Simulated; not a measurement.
Input file:

```yaml
crystal:
  periodic: [false, false, false]
  atoms:
    - {symbol: C, position_ang: [0.000000, 0.000000, 0.000000]}
    - {symbol: F, position_ang: [0.000000, 0.000000, 4.073000]}
basis:
  gaussian: {orbitals: 6-31G}
total_charge: 1
magnetization: {spin_polarized: false, initial_magnetization: 2}
correlation: {method: ccsdt_q, electrons: outside_noble_gas, diis_vectors: 4}
accuracy: high
```

```sh
$ dft run in.yaml --threads 1 --pin off --events-out ev --progress --plain --max-ram 2393MiB
```

Output:

```
311 factors; integrals over basis functions are off by at most 7.2e-9 eV
mean field evaluation 1: about -3684.5579 eV, gradient 7.9e1 eV
mean field evaluation 2: about -3684.5701 eV, gradient 7.8e1 eV
mean field evaluation 4: about -3717.9707 eV, gradient 1.0e1 eV
mean field evaluation 8: about -3718.2661 eV, gradient 2.3e-1 eV
mean field evaluation 16: about -3718.2689 eV, gradient 3.6e-7 eV
mean field evaluation 32: about -3718.2732 eV, gradient 2.0e-3 eV
mean field evaluation 64: about -3718.2732 eV, gradient 3.1e-8 eV
mean field evaluation 96: about -3718.2722 eV, gradient 6.0e-9 eV
mean field evaluation 128: about -3718.2732 eV, gradient 4.5e-9 eV
mean field evaluation 160: about -3718.2723 eV, gradient 1.1e-1 eV
...
mean field -3718.27317802 eV, -136.6440189562 hartree, gradient 7.8e-9 eV, S^2 2.000000; 26 other end points of the search recorded, 0 dependent functions left out
...
determinant -3718.27317802 eV, -136.6440189562 hartree, with singles and doubles -3721.91288897 eV, -136.7777758665 hartree
determinant -3718.27307814 eV, -136.6440152858 hartree, with singles and doubles -3721.91278929 eV, -136.7777722034 hartree
determinant -3718.27225730 eV, -136.6439851203 hartree, with singles and doubles -3721.91197060 eV, -136.7777421171 hartree
determinant -3718.27215667 eV, -136.6439814224 hartree, with singles and doubles -3721.91187042 eV, -136.7777384355 hartree
determinant -3718.26888508 eV, -136.6438611937 hartree, with singles and doubles -3721.90852544 eV, -136.7776155098 hartree
determinant -3718.22043277 eV, -136.6420806041 hartree, with singles and doubles -3721.85891784 eV, -136.7757924640 hartree
determinant -3718.21526798 eV, -136.6418908015 hartree, with singles and doubles -3721.85384837 eV, -136.7756061644 hartree
determinant -3718.27317802 eV, -136.6440189562 hartree, with singles and doubles -3721.91294394 eV, -136.7777778866 hartree
determinant -3718.27307814 eV, -136.6440152858 hartree, with singles and doubles -3721.91292237 eV, -136.7777770940 hartree
determinant -3718.27225730 eV, -136.6439851203 hartree, with singles and doubles -3721.91255674 eV, -136.7777636571 hartree
determinant -3718.27215667 eV, -136.6439814224 hartree, with singles and doubles -3721.91192946 eV, -136.7777406050 hartree
determinant -3718.26888508 eV, -136.6438611937 hartree, with singles and doubles -3721.90855410 eV, -136.7776165630 hartree
determinant -3718.22043277 eV, -136.6420806041 hartree, with singles and doubles -3721.85893645 eV, -136.7757931481 hartree
determinant -3718.21526798 eV, -136.6418908015 hartree, with singles and doubles -3721.85386711 eV, -136.7756068530 hartree
...
2 core orbitals not correlated: weight in the atoms' cores, before any rotation towards them, 1.000 or more for the frozen orbitals, at most 0.000 for the correlated occupied ones
reference -3718.27317802 eV, -136.6440189562 hartree; 6, 4 occupied and 10, 12 virtual orbitals, 311 factors
second order -2.86215292 eV of doubles, -0.01695290 eV of singles
...
the amplitudes didn't converge, or were refused; trying again from the screening CCSD amplitudes
...
cycle 290  -3.66315852 eV  change    1.8e-9 eV  update   5.6e-7
cycle 291  -3.66315852 eV  change    2.9e-9 eV  update   1.4e-6
cycle 292  -3.66315851 eV  change    2.2e-9 eV  update   2.6e-6
cycle 293  -3.66315851 eV  change    2.7e-9 eV  update   9.8e-7
cycle 294  -3.66315851 eV  change    2.0e-9 eV  update   1.7e-6
cycle 295  -3.66315851 eV  change    2.9e-9 eV  update   1.9e-6
cycle 296  -3.66315850 eV  change    1.8e-9 eV  update   7.1e-7
cycle 297  -3.66315850 eV  change    2.8e-9 eV  update   1.7e-6
cycle 298  -3.66315850 eV  change    2.0e-9 eV  update   3.1e-6
cycle 299  -3.66315850 eV  change    2.5e-9 eV  update   1.2e-6
Error: not converged in 300 cycles: update norm 6.760e-6, energy change -2.274e-10 eV, smallest ratio of the change in the update to the step in singles and doubles: 1.5e-3
```

The run gave no result to rely on (not converged).

Ran on 1 thread of Arm Neoverse V1, shared host: 21 s wall, 0.14 GiB peak host memory.
